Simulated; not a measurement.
Input:

Input:
```yaml
crystal:
  periodic: [false, false, false]
  atoms:
    - {symbol: N, position_ang: [0.00264570, 0.14563947, 0.02144324]}
    - {symbol: H, position_ang: [-0.80461872, -0.49692176, -0.06396564]}
    - {symbol: H, position_ang: [0.78609879, -0.52255452, -0.08613707]}
basis:
  gaussian:
    orbitals: 6-31G
total_charge: -1
magnetization: {spin_polarized: false}
correlation: {method: fci, electrons: outside_noble_gas}
```

### Question
Which total energy does the run end on?

### Answer
-55.58279 Eh (FCI/6-31G). The basis has 13 functions.
